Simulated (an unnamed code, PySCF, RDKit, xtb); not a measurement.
**Solving B2NH2, step by step**

Task: start from the formula B2NH2 (odd number of electrons), draw up candidate structures, narrow them down in stages, and characterise the one that lies lowest at 298.15 K.

The funnel: GFN2-xTB relaxations, single points with a density functional, relaxations at B3LYP-D4/def2-TZVP, harmonic vibrations, and a last energy at a higher level. All values are calculated.

7 further runs of the same task are left out: 7 set aside as unsound or not needed.

## 1. Candidates

A program enumerates the bonding patterns with one Lewis structure each (two rings at most, one unusual centre or charged pair), with their diastereomers. O–O, O–halogen and N–halogen bonds and N–N–N chains are not drawn. That gives 11 candidates.

```
label           SMILES     spin
 c016          [BH]N=B  doublet
 c214         [B]N[BH]  doublet
 c333          [BH]B=N  doublet
 c349           BB=[N]  doublet
 c387   [B+]=[BH-][NH]  doublet
 c457           [B]=BN  doublet
 c683          [B]1BN1  doublet
 c701          B1B[N]1  doublet
 c835           [B]=NB  doublet
 c889   [BH+][BH-]=[N]  doublet
 c976  [B+]1[BH2-][N]1  doublet
```

Candidates are built by distance geometry, with a force field where one applies, in up to four conformers (letters a to d). 10 starts with atoms placed at random are added, to find patterns that the rules miss.

## 2. Cheap relaxation of all starts

All 32 starts are relaxed the same way. One of them, c683b (enumerated, embedded by distance geometry and UFF), in full:

The input, start.xyz:

```xyz
5
c683b
B      1.166029    -2.315336     3.721729
B      1.593812    -1.496643     2.257386
N      0.275813    -2.790843     2.593158
H      2.008893    -0.668331     1.346089
H     -0.592578    -2.214836     2.477989
```

On the command line:

```sh
xtb start.xyz --gfn 2 --opt --uhf 1
```

Log, shortened:

```text
* xtb version 6.7.1
[...]
          :  # basis functions                  14          :
[...]
          :  # electrons                        13          :
[...]
          :  Hamiltonian                  GFN2-xTB          :
[...]
          :  net charge                          0          :
          :  unpaired electrons                  1          :
[...]
   *** convergence criteria satisfied after 20 iterations ***
[...]
   *** GEOMETRY OPTIMIZATION CONVERGED AFTER 14 ITERATIONS ***
[...]
   *** convergence criteria satisfied after 3 iterations ***
[...]
         ::                     SUMMARY                     ::
         :::::::::::::::::::::::::::::::::::::::::::::::::::::
         :: total energy              -6.298792712290 Eh    ::
         :: gradient norm              0.000718352640 Eh/a0 ::
         :: HOMO-LUMO gap              2.009666535545 eV    ::
         ::.................................................::
         :: SCC energy                -6.387851231659 Eh    ::
         :: -> isotropic ES            0.031435850676 Eh    ::
         :: -> anisotropic ES          0.001263503708 Eh    ::
         :: -> anisotropic XC          0.001342626325 Eh    ::
         :: -> dispersion             -0.001549687676 Eh    ::
         :: repulsion energy           0.089058519370 Eh    ::
         :: add. restraining           0.000000000000 Eh    ::
         :: total charge               0.000000000000 e     ::
         :::::::::::::::::::::::::::::::::::::::::::::::::::::
[...]
         7        1.0000           -0.2637473              -7.1769 (HOMO)
         8                         -0.1898934              -5.1673 (LUMO)
[...]
     #   Z          covCN         q      C6AA      α(0)
     1   5          1.814     0.093    41.363    13.549
     2   5          2.755     0.182    18.595     7.216
     3   7          2.541    -0.274    27.108     7.732
     4   1          0.941    -0.115     6.121     3.868
     5   1          0.860     0.114     1.672     2.026
[...]
     #   Z sym  total        # sym  WBO       # sym  WBO       # sym  WBO
 ---------------------------------------------------------------------------
     1   5      2.406 --     3      1.303     2      1.064
     2   5      3.291 --     3      1.250     1      1.064     4      0.965
     3   7      3.510 --     1      1.303     2      1.250     5      0.953
     4   1      0.987 --     2      0.965
     5   1      0.987 --     3      0.953
 ---------------------------------------------------------------------------
[...]
molecular dipole:
                 x           y           z       tot (Debye)
 q only:        0.049      -0.132       0.257
   full:       -0.671      -0.121      -0.274       1.867
molecular quadrupole (traceless):
[...]
          | TOTAL ENERGY               -6.298792712290 Eh   |
          | GRADIENT NORM               0.000718352640 Eh/α |
          | HOMO-LUMO GAP               2.009666535545 eV   |
           -------------------------------------------------
[...]
```

## 3. What the search left

32 of the 32 relaxations converged; 26 ended on a minimum already found. 6 distinct structures remain:

```csv
label,start,SMILES after,spin,energy (kcal/mol),note
c988,random and drawn,B1B[N]1,doublet,0.0,
c016a,drawn,[B]=NB,doublet,1.6,bonds changed
c361,random and drawn,[BH]B=N,doublet,26.2,
c214a,drawn and random,[B]1BN1,doublet,27.9,bonds changed
c349b,drawn,BB=[N],doublet,38.9,
c457a,drawn and random,[B]=BN,doublet,89.8,
```

GFN2-xTB has no spin polarisation, so it can't rank spin states and is rough for open shells.

## 4. Second filter: single points

A choice of the minima (the low ones first, few conformers of a pattern, up to a cap) and the lowest that fell apart get a single point at r2SCAN-D4/def2-SVP on the tight-binding geometry, and one at HF/STO-3G for comparison. The first, c988:

The input, input.yaml:

```yaml
crystal:
  periodic: [false, false, false]
  atoms:
    - {symbol: B, position_ang: [0.518963, 0.673097, -0.587281]}
    - {symbol: B, position_ang: [-0.526921, -0.562851, -0.351348]}
    - {symbol: "N", position_ang: [-0.833089, 0.698761, -0.773152]}
    - {symbol: H, position_ang: [1.496702, 1.281798, -0.642651]}
    - {symbol: H, position_ang: [-0.946505, -1.604985, -0.091509]}
basis:
  gaussian:
    orbitals: def2-SVP
magnetization:
  spin_polarized: true
  initial_magnetization: 1
hamiltonian:
  xc: {name: r2SCAN}
  dispersion: d4
scf:
  lower_state_search: off
```

On the command line:

```sh
dft run input.yaml --threads 2 --pin off --max-ram 4350MiB --events-out events.jsonl --progress --plain --runs-dir runs
```

Log, shortened:

```text
Warning: RAYON_NUM_THREADS=2 ignored (pool sized by the plan → 2); use --threads N
Functional definition: r2SCAN
  name "r2SCAN"
[...]
596 factors; their error is unknown
[...]
mean field -2869.71765148 eV, -105.4601785274 hartree, gradient 3.4e-6 eV, S^2 0.753111; 0 other end points of the search recorded, 0 dependent functions left out
reference -2869.71766093 eV, -105.4601788748 hartree; 10, 9 occupied and 42, 43 virtual orbitals, 596 factors
Total energy: -2869.73021831 eV, -105.4606403500 hartree
Checks for a lower state left out: stability, starts, cluster_reference, orbital_swaps, neighbouring_geometries, increment
```

Run time: 1.6 s. Hardware: 2 threads of Arm Neoverse N1, shared host.

Relative energies in kcal/mol, each column from its lowest structure that stays in one piece:

| label | SMILES | spin | GFN2-xTB | HF/STO-3G | r2SCAN-D4/def2-SVP |
| --- | --- | --- | --- | --- | --- |
| c988 | B1B[N]1 | doublet | 0.0 | 0.0 | 0.0 |
| c016a | [B]=NB | doublet | 1.6 | 0.0 | 12.1 |
| c214a | [B]1BN1 | doublet | 27.9 | 22.2 | 19.9 |
| c361 | [BH]B=N | doublet | 26.2 | 46.3 | 31.8 |

## 5. Third filter: density-functional geometries

3 candidates are relaxed at B3LYP-D4/def2-TZVP (chosen among the lowest in one piece). The first, c988:

The input, input.yaml:

```yaml
crystal:
  periodic: [false, false, false]
  atoms:
    - {symbol: B, position_ang: [0.518963, 0.673097, -0.587281]}
    - {symbol: B, position_ang: [-0.526921, -0.562851, -0.351348]}
    - {symbol: N, position_ang: [-0.833089, 0.698761, -0.773152]}
    - {symbol: H, position_ang: [1.496702, 1.281798, -0.642651]}
    - {symbol: H, position_ang: [-0.946505, -1.604985, -0.091509]}
basis:
  gaussian:
    orbitals: def2-TZVP
total_charge: 0
magnetization:
  spin_polarized: true
  initial_magnetization: 1
hamiltonian:
  xc: {name: B3LYP}
  dispersion: d4
relax:
  f_tol: 0.003
```

On the command line:

```sh
dft run input.yaml --threads 2 --pin off --max-ram 4350MiB --events-out events.jsonl --progress --plain --runs-dir runs
```

Log, shortened:

```text
Warning: RAYON_NUM_THREADS=2 ignored (pool sized by the plan → 2); use --threads N
[...]
Functional definition: B3LYP
  name "B3LYP"
[...]
581 factors; their error is unknown
[...]
mean field -2875.05769028 eV, -105.6564213336 hartree, gradient 7.0e-5 eV, S^2 0.752481; 0 other end points of the search recorded, 0 dependent functions left out
[...]
reference -2875.05791175 eV, -105.6564294724 hartree; 10, 9 occupied and 95, 96 virtual orbitals, 581 factors
relax step   1: F+E_penalty+E_count = -2875.15019256 eV  Δ(F+E_penalty+E_count) = +0.000e0 eV  max|allowed force component| = 8.659e-1 eV/Å  Δτ_max = 0.0000 Å  (29 SCF iters, accepted)
[...]
relax step   6: F+E_penalty+E_count = -2875.22325324 eV  Δ(F+E_penalty+E_count) = -3.640e-6 eV  max|allowed force component| = 3.711e-3 eV/Å  Δτ_max = 0.0003 Å  (23 SCF iters, accepted)
[...]
relax step   7: F+E_penalty+E_count = -2875.22325349 eV  Δ(F+E_penalty+E_count) = -2.521e-7 eV  max|allowed force component| = 5.649e-5 eV/Å  Δτ_max = 0.0001 Å  (23 SCF iters, accepted)
581 factors; their error is unknown
[...]
mean field -2875.13106521 eV, -105.6591178127 hartree, gradient 2.2e-5 eV, S^2 0.752366; 1 other end points of the search recorded, 0 dependent functions left out
[...]
reference -2875.13128948 eV, -105.6591260545 hartree; 10, 9 occupied and 95, 96 virtual orbitals, 581 factors
Total energy: -2875.22347776 eV, -105.6625139112 hartree
Atom 0 at     0.506403     0.718042    -0.602572 Å, force    -0.000056    -0.000026    -0.000003 eV/Å
Atom 1 at    -0.575539    -0.560362    -0.358506 Å, force     0.000016     0.000052    -0.000015 eV/Å
Atom 2 at    -0.839748     0.703953    -0.775585 Å, force     0.000006     0.000001     0.000002 eV/Å
Atom 3 at     1.544819     1.272297    -0.633414 Å, force     0.000042     0.000016     0.000003 eV/Å
Atom 4 at    -0.926786    -1.648110    -0.075864 Å, force    -0.000007    -0.000042     0.000013 eV/Å
Dipole moment:     0.213338    -0.165628     0.078175 e Å
```

Wall time 20 s (2 threads of Arm Neoverse N1, shared host).

Energy change by step (eV): 0.0000, -0.0523, -0.0725, -0.0730, -0.0731, -0.0731, -0.0731.

After the run. Bond lengths: B1–B2 1.692 Å, B1–N3 1.357 Å, B2–N3 1.357 Å, B1–H4 1.177 Å, B2–H5 1.177 Å. Angles: B1–B2–N3 51.4°, B2–B1–N3 51.4°, B1–N3–B2 77.1°, B1–B2–H5 157.4°, N3–B2–H5 151.2°, B2–B1–H4 157.4°, N3–B1–H4 151.2°.

## 6. Ranking at B3LYP-D4/def2-TZVP

```csv
label,spin,r2SCAN-D4/def2-SVP (kcal/mol),"B3LYP-D4/def2-TZVP, relaxed (kcal/mol)",time
c988,doublet,0.0,0.0,20 s
c016a,doublet,12.1,14.3,15 s
c214a,doublet,19.9,24.3,19 s
```

c988: Bond lengths: B1–B2 1.692 Å, B1–N3 1.357 Å, B2–N3 1.357 Å, B1–H4 1.177 Å, B2–H5 1.177 Å. Angles: B1–B2–N3 51.4°, B2–B1–N3 51.4°, B1–N3–B2 77.1°, B1–B2–H5 157.4°, N3–B2–H5 151.2°, B2–B1–H4 157.4°, N3–B1–H4 151.2°.

c016a: Bond lengths: B1–N3 1.402 Å, B2–N3 1.252 Å, B1–H4 1.194 Å, B1–H5 1.194 Å. Angles: B1–N3–B2 180.0°, N3–B1–H4 119.7°, N3–B1–H5 119.7°, H4–B1–H5 120.6°.

c214a: Bond lengths: B1–B2 1.615 Å, B1–N3 1.390 Å, B2–N3 1.409 Å, N3–H4 1.013 Å, B2–H5 1.179 Å. Angles: B1–B2–N3 54.2°, B2–B1–N3 55.3°, B1–N3–B2 70.5°, B1–B2–H5 169.7°, N3–B2–H5 136.1°, B1–N3–H4 147.5°, B2–N3–H4 142.1°.

## 7. Harmonic analysis of the finalists

The lowest few in one piece go on as finalists. Harmonic vibrations at B3LYP-D4/def2-TZVP test each finalist and give the zero-point energy and the thermal terms. The first, c988:

The input, input.yaml:

```yaml
crystal:
  periodic: [false, false, false]
  atoms:
    - symbol: B
      position_ang: [0.506403, 0.718042, -0.602572]
    - symbol: B
      position_ang: [-0.575539, -0.560362, -0.358506]
    - symbol: "N"
      position_ang: [-0.839748, 0.703953, -0.775585]
    - symbol: H
      position_ang: [1.544819, 1.272297, -0.633414]
    - symbol: H
      position_ang: [-0.926786, -1.648110, -0.075864]
basis:
  gaussian:
    orbitals: def2-TZVP
magnetization:
  spin_polarized: true
  initial_magnetization: 1
hamiltonian:
  xc: {name: B3LYP}
  dispersion: d4
scf:
  lower_state_search: off
phonons: {}
```

On the command line:

```sh
dft run input.yaml --threads 2 --pin off --max-ram 4350MiB --events-out events.jsonl --progress --plain --runs-dir runs
```

Log, shortened:

```text
Warning: RAYON_NUM_THREADS=2 ignored (pool sized by the plan → 2); use --threads N
Functional definition: B3LYP
  name "B3LYP"
[...]
581 factors; their error is unknown
[...]
mean field -2875.13106521 eV, -105.6591178128 hartree, gradient 3.6e-6 eV, S^2 0.752366; 0 other end points of the search recorded, 0 dependent functions left out
[...]
reference -2875.13128949 eV, -105.6591260546 hartree; 10, 9 occupied and 95, 96 virtual orbitals, 581 factors
[...]
581 factors; their error is unknown
mean field -2875.13101160 eV, -105.6591158425 hartree, gradient 2.8e-6 eV, S^2 0.752364; 0 other end points of the search recorded, 0 dependent functions left out
[...]
reference -2875.13123593 eV, -105.6591240866 hartree; 10, 9 occupied and 95, 96 virtual orbitals, 581 factors
[...]
581 factors; their error is unknown
[...]
mean field -2875.13102644 eV, -105.6591163880 hartree, gradient 1.9e-6 eV, S^2 0.752366; 0 other end points of the search recorded, 0 dependent functions left out
[...]
reference -2875.13125071 eV, -105.6591246295 hartree; 10, 9 occupied and 95, 96 virtual orbitals, 581 factors
Total energy: -2875.22347776 eV, -105.6625139112 hartree
Atom 0 at     0.506403     0.718042    -0.602572 Å, force    -0.000027    -0.000009    -0.000001 eV/Å
Atom 1 at    -0.575539    -0.560362    -0.358506 Å, force     0.000004     0.000027    -0.000008 eV/Å
Atom 2 at    -0.839748     0.703953    -0.775585 Å, force    -0.000000     0.000000    -0.000000 eV/Å
Atom 3 at     1.544819     1.272297    -0.633414 Å, force     0.000023     0.000004     0.000002 eV/Å
Atom 4 at    -0.926786    -1.648110    -0.075864 Å, force     0.000000    -0.000022     0.000007 eV/Å
Dipole moment:     0.213338    -0.165628     0.078174 e Å
Vibrations: 623.25 692.49 693.15 787.33 920.56 1244.49 1463.95 2753.30 2769.87 cm⁻¹, zero-point energy 0.740705 eV
Checks for a lower state left out: stability, starts, cluster_reference, orbital_swaps, neighbouring_geometries, increment
```

It took 16 s on 2 threads of Arm Neoverse N1, shared host.

## 8. Thermal terms of the finalists

At 298.15 K and 1 atm, ideal gas, rigid rotor and harmonic oscillator:

```csv
label,SMILES,spin,point group,lowest mode (cm⁻¹),zero-point (kcal/mol),G − E (kcal/mol)
c988,B1B[N]1,doublet,C2v,623,17.1,2.2
c016a,[B]=NB,doublet,C2v,224,17.1,2.1
c214a,[B]1BN1,doublet,Cs,640,18.5,3.3
```

## 9. Energies at the top level

Single points at CCSD(T)/def2-TZVP on the refined geometries decide the order.

c988, CCSD(T)/def2-TZVP:

The input, input.yaml:

```yaml
crystal:
  periodic: [false, false, false]
  atoms:
    - {symbol: B, position_ang: [0.506403, 0.718042, -0.602572]}
    - {symbol: B, position_ang: [-0.575539, -0.560362, -0.358506]}
    - {symbol: N, position_ang: [-0.839748, 0.703953, -0.775585]}
    - {symbol: H, position_ang: [1.544819, 1.272297, -0.633414]}
    - {symbol: H, position_ang: [-0.926786, -1.648110, -0.075864]}
basis:
  gaussian:
    orbitals: def2-TZVP
magnetization:
  spin_polarized: true
  initial_magnetization: 1
scf:
  omitted_lower_state_checks: [cluster_reference]
correlation:
  method: ccsd_t
  frozen_orbitals: {B: 1, "N": 1, H: 0}
```

On the command line:

```sh
dft run input.yaml --threads 2 --pin off --max-ram 4350MiB --events-out events.jsonl --progress --plain --runs-dir runs
```

Log, shortened:

```text
Warning: RAYON_NUM_THREADS=2 ignored (pool sized by the plan → 2); use --threads N
Functional definition: HF
  name "HF"
[...]
689 factors; integrals over basis functions are off by at most 1.1e-3 eV
[...]
mean field -2856.79894317 eV, -104.9854247537 hartree, gradient 1.9e-6 eV, S^2 0.759753; 0 other end points of the search recorded, 0 dependent functions left out
3 core orbitals not correlated: weight in the atoms' cores, before any rotation towards them, 1.000 or more for the frozen orbitals, at most 0.000 for the correlated occupied ones
reference -2856.79894317 eV, -104.9854247537 hartree; 7, 6 occupied and 95, 96 virtual orbitals, 689 factors
second order -10.07395461 eV of doubles, -0.00000000 eV of singles
cycle   1  -10.18998480 eV  change   -1.2e-1 eV  update   8.3e-2
[...]
cycle  10  -10.57643235 eV  change    1.2e-5 eV  update   1.4e-5
perturbative correction -0.52828433 eV, -0.0194140909 hartree
Total energy: -2867.90365985 eV, -105.3935155644 hartree
Checks for a lower state left out: cluster_reference
```

Run time: 7.2 s. Hardware: 2 threads of Arm Neoverse N1, shared host; peak memory 0.57 GiB.

## 10. c016a at CCSD(T)/def2-TZVP

The input, input.yaml:

```yaml
crystal:
  periodic: [false, false, false]
  atoms:
    - symbol: B
      position_ang: [0.390874, -2.204340, 2.429914]
    - symbol: B
      position_ang: [2.786628, -1.072571, 2.569175]
    - symbol: N
      position_ang: [1.656662, -1.606574, 2.503506]
    - symbol: H
      position_ang: [-0.142937, -2.583030, 3.428469]
    - symbol: H
      position_ang: [-0.142845, -2.329752, 1.369307]
basis:
  gaussian:
    orbitals: def2-TZVP
magnetization:
  spin_polarized: true
  initial_magnetization: 1
correlation:
  method: ccsd_t
  frozen_orbitals: {B: 1, "N": 1, H: 0}
scf:
  omitted_lower_state_checks: [cluster_reference]
```

On the command line:

```sh
dft run input.yaml --threads 2 --pin off --max-ram 4350MiB --events-out events.jsonl --progress --plain --runs-dir runs
```

Log, shortened:

```text
Warning: RAYON_NUM_THREADS=2 ignored (pool sized by the plan → 2); use --threads N
Functional definition: HF
  name "HF"
[...]
692 factors; integrals over basis functions are off by at most 1.1e-3 eV
[...]
mean field -2856.70031434 eV, -104.9818002108 hartree, gradient 4.7e-6 eV, S^2 0.828373; 2 other end points of the search recorded, 0 dependent functions left out
3 core orbitals not correlated: weight in the atoms' cores, before any rotation towards them, 1.000 or more for the frozen orbitals, at most 0.000 for the correlated occupied ones
reference -2856.70031434 eV, -104.9818002108 hartree; 7, 6 occupied and 95, 96 virtual orbitals, 692 factors
second order -9.50969337 eV of doubles, -0.00000000 eV of singles
cycle   1  -9.68230670 eV  change   -1.7e-1 eV  update   8.4e-2
[...]
cycle  12  -10.10938964 eV  change    2.6e-6 eV  update   6.9e-6
perturbative correction -0.47586688 eV, -0.0174877852 hartree
Total energy: -2867.28557086 eV, -105.3708012130 hartree
Checks for a lower state left out: cluster_reference
```

Run time: 16 s. Hardware: 2 threads of Arm Neoverse N1, shared host; peak memory 0.77 GiB.

## 11. Free energies and the winner

Energies in kcal/mol from c988; G adds the thermal terms to the CCSD(T)/def2-TZVP energy. The columns left of the relaxed level are at the tight-binding geometries.

| label | SMILES | spin | GFN2-xTB | HF/STO-3G | r2SCAN-D4/def2-SVP | B3LYP-D4/def2-TZVP | HF/def2-TZVP | MP2/def2-TZVP | CCSD(T)/def2-TZVP | G | share at equilibrium | T1 |
| --- | --- | --- | --- | --- | --- | --- | --- | --- | --- | --- | --- | --- |
| c988 | B1B[N]1 | doublet | 0.0 | 0.0 | 0.0 | 0.0 | 0.0 | 0.0 | 0.0 | 0.0 | 100.0 % | 0.016 |
| c016a | [B]=NB | doublet | 1.6 | 0.0 | 12.1 | 14.3 | 2.3 | 15.3 | 14.3 | 14.1 | < 0.1 % | 0.024 |
| c214a | [B]1BN1 | doublet | 27.9 | 22.2 | 19.9 | 24.3 | 19.0 | 24.5 | 23.6 | 24.6 | < 0.1 % | 0.017 |

Lowest found: c988, `B1B[N]1`, a doublet of point group C2v. Bond lengths: B1–B2 1.692 Å, B1–N3 1.357 Å, B2–N3 1.357 Å, B1–H4 1.177 Å, B2–H5 1.177 Å. Angles: B1–B2–N3 51.4°, B2–B1–N3 51.4°, B1–N3–B2 77.1°, B1–B2–H5 157.4°, N3–B2–H5 151.2°, B2–B1–H4 157.4°, N3–B1–H4 151.2°.

```xyz
5

B     0.5064    0.7180   -0.6026
B    -0.5755   -0.5604   -0.3585
N    -0.8397    0.7040   -0.7756
H     1.5448    1.2723   -0.6334
H    -0.9268   -1.6481   -0.0759
```

## 12. Density, orbitals and dipole (PBE0/def2-TZVPD)

The input, input.yaml:

```yaml
crystal:
  periodic: [false, false, false]
  atoms:
    - {symbol: B, position_ang: [0.506403, 0.718042, -0.602572]}
    - {symbol: B, position_ang: [-0.575539, -0.560362, -0.358506]}
    - {symbol: N, position_ang: [-0.839748, 0.703953, -0.775585]}
    - {symbol: H, position_ang: [1.544819, 1.272297, -0.633414]}
    - {symbol: H, position_ang: [-0.926786, -1.648110, -0.075864]}
basis:
  gaussian:
    orbitals: def2-TZVPD
magnetization:
  spin_polarized: true
  initial_magnetization: 1
hamiltonian:
  xc: {name: PBE0}
output: {forces: true, orbitals: {seedname: orbitals}}
```

On the command line:

```sh
dft run input.yaml --threads 2 --pin off --max-ram 4350MiB --events-out events.jsonl --progress --plain --runs-dir runs
```

Log, shortened:

```text
Warning: RAYON_NUM_THREADS=2 ignored (pool sized by the plan → 2); use --threads N
Functional definition: PBE0
  name "PBE0"
[...]
611 factors; their error is unknown
[...]
mean field -2871.07521734 eV, -105.5100681527 hartree, gradient 6.0e-5 eV, S^2 0.753077; 0 other end points of the search recorded, 0 dependent functions left out
[...]
reference -2871.07524921 eV, -105.5100693237 hartree; 10, 9 occupied and 119, 120 virtual orbitals, 611 factors
Total energy: -2871.07524921 eV, -105.5100693237 hartree
Atom 0 at     0.506403     0.718042    -0.602572 Å, force    -0.116230    -0.116473     0.019911 eV/Å
Atom 1 at    -0.575539    -0.560362    -0.358506 Å, force     0.094920     0.133018    -0.027720 eV/Å
Atom 2 at    -0.839748     0.703953    -0.775585 Å, force    -0.055619     0.043181    -0.020381 eV/Å
Atom 3 at     1.544819     1.272297    -0.633414 Å, force     0.105356     0.049174    -0.000995 eV/Å
Atom 4 at    -0.926786    -1.648110    -0.075864 Å, force    -0.028426    -0.108900     0.029184 eV/Å
Dipole moment:     0.215742    -0.167494     0.079055 e Å
```

Wall time 3.6 s (2 threads of Arm Neoverse N1, shared host).

(Part 1 of 2 ends here.)
